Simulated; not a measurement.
Reaction (formal exchange of groups at a C–C bond): `C=C(Cl)C(C)=O` + `CCC` → `CC(=O)C(C)C` + `C=CCl`

Isolated molecules relaxed with PBE0-D4/def2-TZVP; ΔE leaves out vibrations. CBS: MP2 limit from def2 TZ/QZ plus the TZ coupled-cluster correction, frozen cores. This one scheme is used for every species. DFT in def2-TZVPP. One conformer a species, not always the lowest.

`C=C(Cl)C(C)=O`:

Cartesian coordinates in Å:
```
C -0.985 0.410 1.240
C -1.104 -0.166 0.048
Cl -2.633 -0.697 -0.530
C 0.045 -0.405 -0.884
C 1.411 0.039 -0.432
O -0.129 -0.932 -1.952
H -1.841 0.564 1.883
H -0.018 0.740 1.595
H 2.125 -0.206 -1.215
H 1.431 1.115 -0.247
H 1.699 -0.464 0.494
```

`CCC`:

```xyz
11

C     0.829    0.719   -0.668
C     0.069    0.245    0.559
C    -0.880   -0.901    0.254
H     0.142    1.067   -1.446
H     1.426   -0.090   -1.097
H     1.506    1.543   -0.431
H     0.781   -0.065    1.332
H    -0.494    1.082    0.986
H    -1.418   -1.229    1.147
H    -0.339   -1.764   -0.144
H    -1.623   -0.608   -0.493
```

`CC(=O)C(C)C`:

Cartesian coordinates in Å:
```
C -1.105 -0.952 1.205
C -0.038 -1.221 0.175
O 0.255 -2.348 -0.141
C 0.647 -0.028 -0.470
C -0.254 0.529 -1.571
C 1.037 1.052 0.529
H -0.632 -0.645 2.143
H -1.767 -0.138 0.902
H -1.678 -1.860 1.381
H 1.548 -0.438 -0.936
H -0.513 -0.242 -2.299
H -1.181 0.938 -1.160
H 0.257 1.337 -2.099
H 0.159 1.513 0.988
H 1.596 1.844 0.024
H 1.670 0.657 1.328
```

`C=CCl`:

Z-matrix (Å, degrees):
```
C
C 1 1.320
H 1 1.083 2 119.4
H 1 1.083 2 122.2 3 180.0
Cl 2 1.721 1 123.5 3 -180.0
H 2 1.083 1 123.6 3 -0.0
```

| species | PBE0-D4 energy (Eh) |
| --- | --- |
| `C=C(Cl)C(C)=O` | -690.52364 |
| `CCC` | -119.03533 |
| `CC(=O)C(C)C` | -271.57084 |
| `C=CCl` | -537.98561 |

Problem. Work out ΔE.

Solution. ΔE = (-271.57084) + (-537.98561) − (-690.52364) − (-119.03533) = 0.00252 Eh = +6.6 kJ/mol. CCSD(T)/CBS gives +2.8 kJ/mol.

Largest T1 diagnostic among the species: 0.013.

Wall-clock times of runs on species here (6 to 16 atoms): PBE0-D4/def2-TZVPP single point (4 runs), 0.6 to 4.1 s each on 2 to 4 threads, plus one NVIDIA H100 GPU for one of the runs; PBE0-D4/def2-TZVP vibrational analysis (2 runs), 15 s to 1.7 min each on 2 to 4 threads. They ran on various AMD EPYC, Arm Neoverse and Intel Xeon processors (where recorded). Some hosts and some GPUs were shared, and the program was a development build.
